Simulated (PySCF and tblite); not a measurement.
Values are calculated unless marked as measured or tabulated.
2-methoxyethanol, C₃H₈O₂, numbered as in [CH3:1][O:2][CH2:3][CH2:4][OH:5].

Free energies: B3LYP-D3(BJ)/pcSseg-1 (IEF-PCM, acetonitrile) on GFN2-xTB structures plus GFN2-xTB thermal terms, symmetry and mirror images included. Conformers within 3 kcal/mol (GFN2-xTB free energy) were kept, 10 at most. GIAO shieldings: B3LYP/pcSseg-1 (IEF-PCM, acetonitrile). Shifts are against TMS (¹H), TMS (¹³C) at the same level. Programs: PySCF with density fitting and tblite.

(1) Predict the averaged NMR shifts at 298.15 K.

(2) How do the conformers differ?

(3) Which signal moves most, for its nucleus, between 200 and 400 K through the change of populations alone?

H on N, O and S are left out: they exchange, and hydrogen bonds move them by several ppm. Shifts are unscaled: against experiment ¹³C can be off by 15 ppm or more and ¹H by 0.8 ppm.

## Answers

(1) ¹H: 4.06 (H4, 2H), 3.71 (H1, 3H), 3.66 (H3, 2H) ppm. ¹³C: 81.9 (C3), 68.8 (C4), 63.0 (C1) ppm.

(2) Torsions listed: C1–O2–C3–C4, O2–C3–C4–O5, C3–C4–O5–H5. Of a mirror pair one member is shown.
| conformer | shape | weight % |
| --- | --- | --- |
| 1 | 179°, -63°, 51° | 71.5 |
| 2 | 80°, 58°, -40° | 17.7 |
| 3 | -178°, -177°, 62° | 5.3 |
| 4 | 180°, 180°, 180° | 1.4 |
| 5 | -70°, 82°, 60° | 1.2 |

Not shown: 4 more, 2.9 % in all.

| signal | 1 | 2 | 3 | 4 | 5 | average |
| --- | --- | --- | --- | --- | --- | --- |
| H1 | 3.73 | 3.63 | 3.71 | 3.75 | 3.84 | 3.71 |
| H3 | 3.61 | 3.83 | 3.59 | 3.63 | 3.81 | 3.66 |
| H4 | 4.06 | 4.05 | 3.98 | 4.17 | 4.21 | 4.06 |
| C1 | 63.6 | 59.9 | 63.8 | 63.9 | 63.9 | 63.0 |
| C3 | 82.3 | 80.6 | 81.9 | 79.8 | 82.8 | 81.9 |
| C4 | 69.9 | 63.2 | 69.7 | 69.7 | 76.1 | 68.8 |

(3) H3: 3.64 ppm at 200 K, 3.65 ppm at 250 K, 3.66 ppm at 298.15 K, 3.66 ppm at 350 K, 3.67 ppm at 400 K.


Conformer gaps in pcSseg-1 on xTB geometries can be 2 kcal/mol off for S=O, P=O and other polar bonds.

Timing: the calculation behind this (13 atoms in its input) took 2.8 min on one thread of Arm Neoverse V1. The host was shared with other jobs, which can slow a run.
